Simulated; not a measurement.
Relaxing Ga3Re

All numbers below come from an electronic-structure code, DFT PBE, scalar-relativistic, plane waves, PAW. Cutoff 420 eV, Γ-centred k mesh, Gaussian smearing, no spin polarisation in the final step.

Ga3Re was placed on the Cu3Au (L1_2) structure type (Pm-3m, No. 221), with Re in place of Au, Ga in place of Cu, at a guessed volume.

```
Ga Re
1.0
     4.17762    0.00000    0.00000
     0.00000    4.17762    0.00000
     0.00000    0.00000    4.17762
Ga Re
3 1
Cartesian
  0.0000 2.0888 2.0888
  2.0888 0.0000 2.0888
  2.0888 2.0888 0.0000
  0.0000 0.0000 0.0000
```

Cell and atoms relax at zero pressure; the relaxation can't lower the symmetry of the start. After a coarse first stage the cell is made exact in the group found at 0.06 Å.

Formation energies are uncorrected and refer to the elements' standard structures at the same level.

Which crystal results?

It keeps Pm-3m (No. 221). The result has the Cu3Au (L1_2) structure. Conventional cell: a = 3.944 Å. Ga has 4 Re at 2.79 Å and 8 Ga at 2.79 Å; Re is coordinated by 12 Ga at 2.79 Å.

```
Ga Re
1.0
     3.94429    0.00000    0.00000
     0.00000    3.94429    0.00000
     0.00000    0.00000    3.94429
Ga Re
3 1
Direct
  0.00000 0.50000 0.50000
  0.50000 0.00000 0.50000
  0.50000 0.50000 0.00000
  0.00000 0.00000 0.00000
```

What are its volume, energy, density and gap?

The volume per atom is 15.34 Å³ and the density is 10.70 g/cm³. The energy over the elements is 0.38 eV/atom and the gap on the 12×12×12 mesh is 0 eV (a metal).

The final run used a 12×12×12 mesh on its 4-atom cell and 0.10 eV smearing. The k mesh leaves about 4 meV/atom of noise in metals. Spin–orbit coupling is left out. Symmetry constrained the relaxation, so the result can be a saddle point. The steps took about 16 core-seconds in all.

Cost: 3 runs of about 0.26 core-minutes in all, on Intel Xeon 6975P-C (Granite Rapids) (shared hosts).